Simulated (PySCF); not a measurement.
# Removing an electron from `N#CC1CC1`

Species: C4H5N.
Atom-mapped SMILES: `[N:1]#[C:2][CH:3]1[CH2:4][CH2:5]1` (hydrogens: H6 on C3; H7, H8 on C4; H9, H10 on C5)

Structure used (PBE0-D3(BJ)/def2-SVP), in Å, numbered top down from 1:
```xyz
10
C4H5N angstrom
N      2.810   -0.313   -0.140
C      1.703   -0.202    0.184
C      0.326   -0.062    0.575
C     -0.759   -0.662   -0.290
C     -0.595    0.818   -0.238
H      0.173   -0.084    1.658
H     -0.443   -1.186   -1.194
H     -1.603   -1.119    0.233
H     -0.165    1.322   -1.106
H     -1.322    1.412    0.322
```

Level: B3LYP/def2-SVPD (PySCF). Frontier orbitals with their largest atomic shares (Löwdin; up to four atoms above 4 %):

```
orbital  ε (eV)                          main atoms
 HOMO−3  -10.15  N1 35 %, C2 19 %, C4 16 %, C5 16 %
 HOMO−2   -9.84    N1 63 %, C2 18 %, C3 5 %, C5 5 %
 HOMO−1   -8.89  N1 31 %, C2 22 %, C5 15 %, C4 15 %
   HOMO   -8.37                                   ?
   LUMO   -0.04  N1 16 %, C3 14 %, H6 13 %, C2 13 %
 LUMO+1    0.34  N1 28 %, C2 23 %, C4 10 %, C5 10 %
 LUMO+2    0.76   C2 39 %, N1 18 %, C3 11 %, C5 7 %
```

Task: What vertical ionisation energy does ΔSCF give, and how far is −ε(HOMO) from it?

Result: ΔSCF: 10.78 eV (1040 kJ/mol; threshold wavelength 115 nm); ⟨S²⟩ of the doublet left behind is 0.761, against 0.75 for a pure doublet. −ε(HOMO) is 8.37 eV, 2.41 eV below it. For the exact functional −ε(HOMO) would equal the first vertical ionisation energy; B3LYP (global hybrid, 20 % exact exchange) falls short of its own ΔSCF value by 22 %. Holes in the HOMO−1 and HOMO−2 were tried too where these lie within 1.2 eV of the HOMO; the lowest converged state counts.

Task: On which atoms does the HOMO lie?

Result: N1 (nitrile nitrogen) 32 %, C2 (nitrile carbon) 20 %, C3 (sp3 carbon next to a nitrile) 19 %, C4 (three-membered-ring carbon) 11 %, so no atom holds as much as 40 %. The HOMO−1 lies 0.52 eV lower.

Task: With α = 49.9 au, estimate the like-pair dispersion coefficient by London's formula C6 = (3/4)α²I.

Result: I = 0.3963 Eh, so C6 ≈ 740 au, a rough estimate.

Task: Shift the occupied levels rigidly so that −ε(HOMO) equals the ΔSCF value. What binding energies result?

Result: The shift is +2.41 eV: HOMO 10.78, HOMO−1 11.30, HOMO−2 12.25, HOMO−3 12.56 eV. A rigid shift is only a rough guide to the deeper ionisations.

Task: What total energies stand behind the ΔSCF value?

Result: E(N) = -209.99554 Eh and E(N − 1) = -209.59928 Eh at the same geometry, 0.39626 Eh apart.

Geometry: PBE0-D3(BJ)/def2-SVP; no solvent, vibrations or thermal averaging.

These values come from a run that also computed excited states and ΔSCF ions. The run took 23 s wall (with the writing of density and orbital grids) on one thread, AMD EPYC 9R45 (x86_64), shared host, and the process peaked at 0.58 GiB of memory.
